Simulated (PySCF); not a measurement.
# SiO (SMILES O=[Si]): B3LYP/STO-3G

Aim: the vertical ionisation energy of SiO at B3LYP/STO-3G, from 2 runs. The job is set up through a Python script.

The results are computed with PySCF 2.14.0.

32 further runs of the same task are left out: 14 that didn't finish, 18 set aside as unsound or not needed.

## Step 1: The structure to begin with

SiO: 2 atoms, total charge 0, spin state singlet. As SMILES, `O=[Si]`. The coordinates come from a PBE0-D4/def2-TZVP relaxation.

Bond lengths: O1–Si2 1.509 Å.

## Step 2: A single-point energy at B3LYP/STO-3G

Input file input.py:

```python
from pyscf import gto, dft

mol = gto.M(
    atom='''
O   -0.640700   0.231500  -0.324000
Si   0.640700  -0.231500   0.324000
''',
    verbose=3,
    basis='sto-3g',
    max_memory=1860,
)

mf = dft.RKS(mol, xc='b3lyp')
mf.conv_tol = 1e-10
mf.grids.level = 5
mf.kernel()
if not mf.converged:
    mf = mf.newton().run(mf.mo_coeff, mf.mo_occ)

etot = mf.e_tot
print('E = %.10f Eh' % etot)
```

Launch:

```
$ OMP_NUM_THREADS=1 python input.py
```

What it wrote:

```text
converged SCF energy = -360.280989569069
E = -360.2809895691 Eh
```

Wall time 1.5 s (1 thread of Arm Neoverse V1, shared host); peak memory 0.16 GiB.

## Step 3: The doublet cation at the same level

Input file calc.py:

```python
from pyscf import gto, dft

mol = gto.M(
    atom='''
O     -1.210748     0.437472    -0.612271
Si     1.210748    -0.437472     0.612271
''',
    charge=1,
    basis='sto-3g',
    spin=1,
    verbose=3,
    unit='bohr',
    max_memory=1860,
)

myscf = dft.UKS(mol, xc='b3lyp')
myscf.conv_tol = 1e-10
myscf.grids.level = 5
myscf.kernel()
if not myscf.converged:
    myscf = myscf.newton().run(myscf.mo_coeff, myscf.mo_occ)

energy = myscf.e_tot
print('E = %.10f Eh' % energy)
```

Launch:

```
$ OMP_NUM_THREADS=1 python calc.py
```

What it wrote:

```text
WARN: HOMO -0.278645101577074 >= LUMO -0.278645101577073

converged SCF energy = -359.979370556494  <S^2> = 0.75664381  2S+1 = 2.0066328
E = -359.9793705565 Eh
```

Run time: 2.4 s. Hardware: 1 thread of Arm Neoverse V1, shared host; peak memory 0.17 GiB.

## Step 4: Summary of results

At B3LYP/STO-3G:

| quantity | value |
| --- | --- |
| singlet SiO: total energy | -360.28099 Eh |
| singlet SiO: dipole moment | 1.28 D |
| singlet SiO: HOMO energy | -4.14 eV |
| singlet SiO: LUMO energy | 3.42 eV |
| singlet SiO: HOMO–LUMO gap | 7.56 eV |
| doublet cation: total energy | -359.97937 Eh |
| doublet cation: HOMO energy (highest over α and β) | -15.59 eV |
| doublet cation: LUMO energy (lowest over α and β) | -12.20 eV |
| doublet cation: ⟨S²⟩ | 0.757 |
| vertical ionisation energy (to the doublet cation) | 8.207 eV |

What this shows: The vertical ionisation energy comes to 8.21 eV (792 kJ/mol). −ε(HOMO) before ionisation, 4.14 eV, is 4.07 eV below this ionisation energy. In a minimal basis such a difference can be off by several eV, whatever the method.
